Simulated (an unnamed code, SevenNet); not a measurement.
## Lattice parameter a of Ge (P6₃/mmc, No. 194, 4 atoms in the cell; start mp-1007760; another form than the element's usual one) at several levels of theory

No measured value is used here.

| level (code) | value (Å) |
|---|---|
| SevenNet-0 | 4.045 |
| LDA (unnamed code) | 3.959 |
| PBE (unnamed code) | 4.058 |
| r²SCAN-D4 (unnamed code) | [?] |

Problem. Some entries are withheld; supply them.

Solution. 
- r²SCAN-D4 (unnamed code), value (Å): 3.983

SevenNet-0, LDA, PBE, r²SCAN-D4: the relaxation could not lower the start's symmetry, so the cell can be a saddle point above a distorted one. The unnamed code's density-functional and Hartree–Fock values are scalar-relativistic unless marked +SOC, with PAW data made under PBE.

Machine-learned potentials (SevenNet-0) are trained on DFT data: a solid inside that data is no test of them.

A start named mp-… is a Materials Project structure, which need not be a measured phase.
